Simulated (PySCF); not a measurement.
Predicted microwave data (PySCF 2.14.0, PBE0-D3(BJ)/def2-SVP geometry optimisation, gas phase) for one isomer of C3H5NO:

- Rotational constants: A = 17671, B = 3746, C = 3223 MHz
- Dipole components: |μa| = 1.80 D, |μb| = 0.88 D, |μc| = 0.00 D
- Inertial defect: -6.70 u·Å²
- κ: -0.93

Problem. Which structure is it? (One computed conformer of each.)
A. `[CH3:1]/[CH:2]=[N:3]\[CH:4]=[O:5]` with C2–N3–C4–O5 -73°
B. 2-oxazoline (`C1=NCCO1`)
C. `[CH3:1][C@H:2]([OH:3])[C:4]#[N:5]` with C1–C2–O3–H -61° (lactonitrile)
D. `[CH3:1][O:2][C:3]1=[N:4][CH2:5]1` with C1–O2–C3–N4 1°

Solution. D. It is COC1=NC1, a near-prolate asymmetric top. The candidates at the same level (rigid rotor, commonest isotopes):

```tsv
SMILES	A (MHz)	B (MHz)	C (MHz)	μa (D)	μb (D)	μc (D)	Δ (u·Å²)	point group	rotor
COC1=NC1	17671	3746	3223	1.80	0.88	0.00	-6.70	near Cs	near-prolate asymmetric top
C1=NCCO1	8604	8216	4440	1.14	1.31	0.00	-6.42	near Cs	asymmetric top
C[C@H](O)C#N	8672	4029	2998	3.05	1.18	0.40	-15.17	C1	asymmetric top
C/C=N\C=O	11266	3734	3059	3.33	0.10	1.27	-15.01	C1	asymmetric top
```

`C/C=N\C=O` has A 36 % too low; `C[C@H](O)C#N` has A 51 % too low; `C1=NCCO1` has B 119 % too high. No structure here is proved a minimum.

Time and hardware: 4 timed runs behind this (PBE0-D3(BJ)/def2-SVP geometry optimisation; inputs of 10 atoms) needed 15 to 23 s of wall time each, on one thread of Arm Neoverse V1 or Arm Neoverse V2 (where recorded). Some hosts were shared with other jobs, which can slow a run.
